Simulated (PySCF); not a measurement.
hydrogen chloride (ClH), SMILES Cl. Atoms are numbered in the order given.

```xyz
2

Cl     0.0000     0.0000    -0.0713
H      0.0000     0.0000     1.2113
```
Charge 0, spin multiplicity 1.

Coordinates come from a B3LYP-D3(BJ)/def2-TZVPD optimisation.

Level of theory: PBE/def2-TZVPD in PySCF.

Mulliken values depend strongly on the basis, most of all with diffuse functions as here. Atomic charges (e):

```json
[
 {"atom": "Cl1", "IAO": "-0.22", "Mulliken": "-0.25", "meta-Löwdin": "-0.21"},
 {"atom": "H2", "IAO": "0.22", "Mulliken": "0.25", "meta-Löwdin": "0.21"}
]
```
